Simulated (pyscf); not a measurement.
## Four-centre exchange: SiH₂ (SMILES [SiH2]) [singlet] + NH₃ (SMILES N) -> H₂N–SiH: (SMILES N[SiH]) [singlet] + H₂ (SMILES [H][H])

Gas phase, singlet surface, charge 0. Bonds broken: Si1–H2, N4–H5. Bonds formed: Si1–N4, H2–H5. Structures and frequencies: ωB97X-D3(BJ)/def2-SVP in PySCF.

Transition state (Å):

```xyz
7

Si    -0.3368     1.1166     0.0375
H      0.6268     0.2230    -1.1410
H      0.7986     0.8889     1.0287
N     -0.9944    -0.6529     0.2511
H      0.0484    -0.4432    -0.7237
H     -0.7280    -1.2082     1.0593
H     -1.9572    -0.8393    -0.0167
```

One imaginary mode, 1404i cm⁻¹; descent along it reached the two sides named, in the forms told below.

| bond | change | reactant side (Å) | saddle | product side |
|---|---|---|---|---|
| Si1–H2 | breaks | 1.532 | 1.765 | 4.3 |
| N4–H5 | breaks | 1.021 | 1.443 | 2.8 |
| Si1–N4 | forms | 2.062 | 1.900 | 1.720 |
| H2–H5 | forms | 2.6 | 0.976 | 0.761 |

Electronic energies relative to the separated reactants (kcal/mol):

| level | barrier | reaction energy | reverse barrier |
|---|---|---|---|
| ωB97X-D3(BJ)/def2-TZVP | 2.6 | -26.4 | 29.0 |
| PBE/def2-TZVP | -2.6 | -26.7 | 24.1 |
| r²SCAN/def2-TZVP | -1.7 | -28.0 | 26.2 |
| B3LYP-D3(BJ)/def2-TZVP | 3.3 | -26.4 | 29.7 |
| PBE0-D3(BJ)/def2-TZVP | -0.8 | -25.7 | 24.9 |
| M06-2X/def2-TZVP | 2.5 | -27.8 | 30.4 |
| ωB97M-D3(BJ)/def2-TZVP | 3.6 | -25.7 | 29.3 |
| HF/def2-TZVP | 21.8 | -20.2 | 42.0 |

With ωB97M-D3(BJ)/def2-TZVP energies and thermal terms (ideal gas, 1 atm, RRHO with modes under 100 cm⁻¹ raised to 100, one conformer, R ln 2 for chiral ones without a mode under 150 cm⁻¹), in kcal/mol:

```csv
T (K),ΔH‡,ΔG‡,ΔH,ΔG
298,3.1,12.9,-27.3,-25.6
600,2.9,23.1,-26.5,-24.2
900,3.5,33.0,-25.6,-23.2
1200,4.3,42.8,-25.0,-22.6
```

On the reactant side the descent ends in an adduct with a N–Si contact, 32.6 kcal/mol under the separated species and 35.2 kcal/mol under the saddle at ωB97X-D3(BJ)/def2-TZVP. At PBE, r²SCAN, PBE0-D3(BJ) the saddle lies under the separated reactants, which points to a path from their complex (located at ωB97X-D3(BJ) alone). What is counted as formed (N–Si) is already present as a longer contact in the reactant adduct; forming that adduct is a step of its own. At the saddle there is also a short H–Si contact that neither side keeps. This is the saddle that the search found; another between the same sides may lie lower.
